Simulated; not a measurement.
# C4H5Cl: ladder of methods at one geometry from a Python script

How do the methods compare on C4H5Cl, in result and in cost? Wanted for C4H5Cl: a ladder of methods at one geometry.

All numbers are computed with an electronic-structure code, driven from Python. The levels of theory stand in the script.

## (1) The system

Bond lengths: C1–C2 1.329 Å, C2–C3 1.531 Å, C2–C4 1.528 Å, C3–C4 1.429 Å, C4–Cl5 1.782 Å, C1–H6 1.084 Å, C1–H7 1.084 Å, C3–H8 1.110 Å, C3–H9 1.110 Å, C4–H10 1.110 Å. Angles (14 of 18 angles, heavy atoms first): C1–C2–C3 152.1°, C1–C2–C4 152.2°, C3–C2–C4 55.7°, C2–C3–C4 62.0°, C2–C4–C3 62.2°, C2–C4–Cl5 111.7°, C3–C4–Cl5 115.2°, C2–C1–H6 120.0°, C2–C1–H7 120.0°, C2–C3–H8 111.9°, C2–C3–H9 111.9°, C4–C3–H8 116.1°, C4–C3–H9 117.5°, C2–C4–H10 113.4°.

The script holds or builds the structure itself.

## (2) The code

File methods_c4h5cl.py:

```python
from pathlib import Path
import logging
import sys

import dft as az
import numpy as np

logging.basicConfig(stream=sys.stdout, format="[%(levelname)s] %(message)s")
logger = logging.getLogger("dft_job")
logger.setLevel(logging.INFO)


def main() -> None:
    geometry_ang = [
        ("C", (1.6715, 0.2324, 0.3907)),
        ("C", (0.4035, 0.0263, 0.0504)),
        ("C", (-0.811, -0.8815, -0.1586)),
        ("C", (-0.9619, 0.513, -0.4329)),
        ("Cl", (-1.8126, 1.4458, 0.8244)),
        ("H", (2.0879, 1.2327, 0.3492)),
        ("H", (2.289, -0.5997, 0.7102)),
        ("H", (-0.6866, -1.5429, -1.0413)),
        ("H", (-1.2156, -1.261, 0.8034)),
        ("H", (-0.9642, 0.8348, -1.4953)),
    ]
    mol = az.Crystal.molecule()
    for symbol, xyz in geometry_ang:
        mol = mol.atom(symbol, xyz)

    calculation = mol.calculation().basis(gaussian="def2-SVP")

    logger.info("functional    E (Ha)        dipole (D)   HOMO (eV)  LUMO (eV)")
    for name in ["revpbe", "lda", "b3lyp", "pbe0"]:
        data = calculation.functional(name).forces().orbitals().run(threads=1, backend="cpu", runs_dir="runs").report
        lines = Path(data["orbitals_path"]).read_text().splitlines()
        field_of = lambda key: [line.split("=")[1].strip() for line in lines if line.startswith(key)]
        orbitals = [(27.211386 * float(e), s, float(n)) for e, s, n in zip(field_of("Ene="), field_of("Spin="), field_of("Occup="))]
        homo = max(e for e, _, n in orbitals if n > 0.5)
        lumo = min(e for e, _, n in orbitals if n < 0.5)
        dipole = 4.803205 * np.linalg.norm(data["charge_distribution"]["dipole_moment_e_ang"])
        logger.info(f"{name:10s} {data['free_energy_ev'] / 27.211386246:14.6f} {dipole:9.3f} {homo:11.3f} {lumo:10.3f}")


if __name__ == "__main__":
    main()
```

## (3) The calls as engine input

The package turns the script's settings into the engine's input (first run):

```yaml
crystal:
  periodic: [false, false, false]
  atoms:
    - { symbol: C, position_ang: [1.6715, 0.2324, 0.3907] }
    - { symbol: C, position_ang: [0.4035, 0.0263, 0.0504] }
    - { symbol: C, position_ang: [-0.811, -0.8815, -0.1586] }
    - { symbol: C, position_ang: [-0.9619, 0.513, -0.4329] }
    - { symbol: Cl, position_ang: [-1.8126, 1.4458, 0.8244] }
    - { symbol: H, position_ang: [2.0879, 1.2327, 0.3492] }
    - { symbol: H, position_ang: [2.289, -0.5997, 0.7102] }
    - { symbol: H, position_ang: [-0.6866, -1.5429, -1.0413] }
    - { symbol: H, position_ang: [-1.2156, -1.261, 0.8034] }
    - { symbol: H, position_ang: [-0.9642, 0.8348, -1.4953] }
basis:
  gaussian:
    orbitals: def2-SVP
hamiltonian:
  xc: revpbe
output:
  orbitals: {}
  forces: true
```

## (4) The run

Launch:

```bash
$ python methods_c4h5cl.py
```

Log:

```text
[INFO] functional    E (Ha)        dipole (D)   HOMO (eV)  LUMO (eV)
[INFO] revpbe        -615.160557     1.572      -5.964     -1.249
[INFO] lda           -612.342473     1.552      -6.076     -1.477
[INFO] b3lyp         -615.297307     1.581      -7.023     -0.449
[INFO] pbe0          -614.946235     1.684      -7.313     -0.302
```

Run time: 13 s. Hardware: 1 thread of Arm Neoverse V1, shared host; peak memory 0.26 GiB.

## (5) Inputs of later runs

The engine's inputs for the other runs:

Run 2, against run 1:

```diff
@@ -18 +18 @@
-  xc: revpbe
+  xc: lda
```

Run 3, against run 1:

```diff
@@ -18 +18 @@
-  xc: revpbe
+  xc: b3lyp
```

Run 4, against run 1:

```diff
@@ -18 +18 @@
-  xc: revpbe
+  xc: pbe0
```

Lines on the test bed's own set-up are left out of the output.

## (6) What each run gave

The 4 runs, in the order started:

| run | functional | energy (eV) | SCF cycles | CPU time (s) |
| --- | --- | --- | --- | --- |
| 1 | revpbe | -16739.3715 | 19 | 2.8 |
| 2 | lda | -16662.6876 | 19 | 1.8 |
| 3 | b3lyp | -16743.0927 | 17 | 4 |
| 4 | pbe0 | -16733.5395 | 18 | 4 |

Totals under unlike functionals or potentials can't be compared directly.

The fields below are those of run 1.

## (7) Orbitals and fields

Orbitals, density, ELF and potential are computed afterwards from the orbital file.

Frontier orbitals at revPBE/def2-SVP, with the share of their density that lies nearest to each atom:

| orbital | energy (eV) | lies on |
| --- | --- | --- |
| HOMO-1 | -6.48 | C1, C2 about 35 % each |
| HOMO | -5.96 | Cl5 36 %; C2 26 %; C4 11 % |
| LUMO | -1.25 | C1, C2 about 25 % each; Cl5 14 %; C4 9 % |

ELF in a plane through or near 6 of the atoms.

Ten even steps from '0' (0.00) to '9' (1.00):
```
0000000000000000000000000000
0000000000000000000000000000
0000000000000000000000000000
0000000000000000000000000000
0000000000000001111000000000
0000025520000013542100000000
0000489983001245775200000000
0000799996015665355410000000
0000699997457883526410000000
0000158952672476787410000000
0000016746682376466400000000
0000269998556786235310000000
0000589998213455675321000000
0000489997000012555543100000
0000048974000012566654100000
0000001210000013567653000000
0000000000000002455431000000
0000000000000000122100000000
0000000000000000000000000000
0000000000000000000000000000
```
The map spans 9.8 Å across and 8.5 Å up, centred on the molecule. Atoms in the plane (x, y in Å): C1 (-1.7, -0.1), C2 (-0.4, 0.0), C3 (0.9, 0.8), C4 (1.0, -0.6), H6 (-2.2, -1.0), H7 (-2.3, 0.8).

On the surface of density 0.002 e/bohr³ the electrostatic potential runs from -0.73 V near Cl5 to 1.15 V near H10.

## (8) What came out

```
                                         quantity    value
                                    runs compared        4
HOMO-LUMO gap of the mean field (revPBE/def2-SVP)  4.71 eV
```

All 4 runs converged (17 to 19 cycles). Notes:
- The geometry is a force-field or estimated start, not a minimum of this method, and the basis set is short of its limit. A lower total doesn't mark the better method: functionals have no common bound, and MP2 and coupled cluster aren't variational.
- b3lyp holds the VWN-RPA fit, as in Gaussian; the form of ORCA and Turbomole is b3lyp5.
- Levels such as HOMO and LUMO are orbital energies: with these approximate functionals they aren't the ionisation energy and electron affinity, and their gap isn't the fundamental gap.
